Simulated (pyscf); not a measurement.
H₂N–B(NH₂)–Cl (SMILES NB(N)Cl) + H• (SMILES [H]) → H₂N–BH–NH₂ (SMILES NBN) + Cl• (SMILES [Cl]) (substitution at B; doublet surface; B–Cl broken, B–H formed). PySCF, gas phase, ωB97X-D3(BJ)/def2-SVP geometries. Energies in kcal/mol from the separated reactants.

| level | barrier | reaction energy |
|---|---|---|
| ωB97X-D3(BJ)/def2-TZVP | 12.0 | +14.6 |
| PBE/def2-TZVP | … | … |
| r²SCAN/def2-TZVP | … | +15.5 |
| B3LYP-D3(BJ)/def2-TZVP | 5.7 | +10.3 |
| M06-2X/def2-TZVP | 12.2 | +14.5 |
| HF/def2-TZVP | 29.5 | +6.0 |

Complete the blanks.


- PBE/def2-TZVP, barrier: 3.8
- PBE/def2-TZVP, reaction energy: +16.5
- r²SCAN/def2-TZVP, barrier: 5.0

On the product side the descent ends in a complex, 6.2 kcal/mol under the separated species and 3.6 kcal/mol under the saddle at ωB97X-D3(BJ)/def2-TZVP. At ωB97X-D3(BJ)/def2-TZVP, B3LYP-D3(BJ), M06-2X the saddle lies under the separated products, which points to a path from their complex (located at ωB97X-D3(BJ) alone), and parting the products costs more than the saddle. At PBE, r²SCAN this geometry lies still further under the separated products. These are single points on another level's saddle, and without the complex at these levels they don't tell whether a reverse barrier from it remains. This is the saddle that the search found; another between the same sides may lie lower. The angle at the attacked B is 68° (front-side attack). Left out: the spin-orbit lowering of Cl.
